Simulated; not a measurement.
The cluster C₄H₂⁺. Total charge 1; doublet. Geometry PBE-D4/def2-TZVP, basis def2-TZVP.

Cartesian coordinates in Å:
```
C -0.727 -0.855 0.253
C 0.264 -0.412 -0.630
C 0.727 0.855 -0.253
C -0.265 0.412 0.629
H 1.413 1.661 -0.492
H -1.413 -1.661 0.492
```

```tsv
run	HOMO (eV)	LUMO (eV)
A	-17.14	-7.66
B	-13.13	-11.39
C	-16.26	-8.12
D	-13.57	-10.69
E	-14.37	-10.14
```

LC-ωPBE has ω = 0.4 bohr⁻¹. Another isomer (doublet) lies 0.76 eV lower at PBE0-D4/def2-TZVP; other spin states weren't run for this one.

HOMO and LUMO are taken over both spins.

**Question.** The runs used LC-ωPBE, PBE, PBE0, r2SCAN, ωB97M-V. Estimate which is which.

**Answer.** A LC-ωPBE (range-separated); B PBE (0 % exact exchange); C ωB97M-V (range-separated); D r2SCAN (0 % exact exchange); E PBE0 (25 % exact exchange). Exact exchange lowers occupied and raises empty levels; among semilocal functionals meta-GGAs tend to open the gap a little, and such runs are hard to tell apart. The gap grows from 1.74 eV (PBE) to 9.48 eV (LC-ωPBE).

Cost: 5 timed runs behind this (inputs of 6 atoms) took 1.1 to 3.1 s of wall time each (median 1.4 s), on 4 threads of Arm Neoverse V2. Among them: PBE-D4/def2-TZVP single point, 1.1 s; wB97M-V/def2-TZVP single point, 3.1 s. This isn't a like-for-like benchmark. The hosts were shared, so the times are rough. The program was a development build.
